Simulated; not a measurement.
A run for the program: R-RI-MP2/aug-cc-pVTZ on CHN (SMILES C#N) with ghost functions, monomers drawn apart or pushed together. Files ending in .json are basis or fitting sets from the Basis Set Exchange.

Input:
```yaml
crystal:
  periodic: [false, false, false]
  atoms:
    - {symbol: C, position_ang: [0.23024999, 0.25626634, 3.40165371]}
    - {symbol: N, position_ang: [0.30986196, 0.33212312, 4.54301798]}
    - {symbol: H, position_ang: [0.15549780, 0.18491793, 2.33477694]}
basis:
  gaussian:
    orbitals: aug-cc-pVTZ
    fitting: {mean_field: def2-universal-JKFIT, correlation: aug-cc-pVTZ-RIFIT.json}
    ghost_atoms:
      - {symbol: C, position_ang: [0.65587892, 0.01106795, -0.00144994]}
      - {symbol: C, position_ang: [-0.66698897, 0.04372339, 0.08925288]}
      - {symbol: H, position_ang: [1.20531864, -0.92255132, 0.01977273]}
      - {symbol: H, position_ang: [1.24178992, 0.91583373, -0.11153000]}
      - {symbol: H, position_ang: [-1.21719402, 0.97657139, 0.05709584]}
      - {symbol: H, position_ang: [-1.25371187, -0.86180458, 0.18833972]}
magnetization: {spin_polarized: false}
correlation: {method: mp2, electrons: outside_noble_gas}
scf: {lower_state_search: off}
```

The head of its log:

```
WARN dft: RAYON_NUM_THREADS=2 ignored (pool sized by the plan → 2); use --threads N
Functional definition: HF
these checks for a lower state are left out or cut short: stability, starts, cluster_reference, orbital_swaps, neighbouring_geometries, increment
integrals: 0.29 GiB planned
392 factors; integrals over basis functions are off by at most 9.1e-1 eV
mean field: 0.49 GiB planned
mean field evaluation 1: about -2526.2378 eV, gradient 2.9e1 eV
mean field evaluation 2: about -2527.1191 eV, gradient 2.4e1 eV
mean field evaluation 4: about -2528.2065 eV, gradient 9.1e-1 eV
mean field -2528.20939306 eV, -92.9099815130 hartree, gradient 1.6e-6 eV, S^2 0.000000; 0 other end points of the search recorded, 0 dependent functions left out
2 core orbitals not correlated
654 factors; their error is unknown
reference -2528.20939306 eV, -92.9099815130 hartree; 5, 5 occupied and 292, 292 virtual orbitals, 654 factors
```

Question: Predict the final total energy.

Answer: -93.2594 hartree.
